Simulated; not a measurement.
Species: C$_{2}$H$_{3}$S, net charge 0, doublet state. It need not be the lowest isomer of its formula. SMILES: C1S[CH]1
Geometry from a B3LYP-D3(BJ)/def2-TZVP optimisation:
```
C
H 1 1.0842
H 1 1.0866 2 114.91
C 1 1.4523 2 119.01 3 -154.95
H 4 1.0800 1 131.27 2 133.83
S 4 1.7250 5 127.44 1 -97.29
```
Charge 0, spin multiplicity 2.

Question: Give the harmonic wavenumbers at B3LYP-D3(BJ)/def2-TZVP (finite differences of forces, unscaled).

Answer: 572, 667, 780, 903, 946, 1045, 1093, 1190, 1488, 3089, 3170, 3204 cm⁻¹. Zero-point energy 25.9 kcal/mol.

Question: From these and the geometry, give the ideal-gas thermochemistry at 298.15 K and 1 atm (rigid rotor, harmonic oscillator).

Answer: Point group C1, rotational symmetry number 1. Rotational constants 25.68, 11.49, 8.487 GHz. S(trans) 38.15, S(rot) 22.38, S(vib) 1.52, S(elec, spin only) 1.38, S 63.4 cal/(mol K). H(298) - H(0) 2.72 kcal/mol; G - E(el) 9.8 kcal/mol.
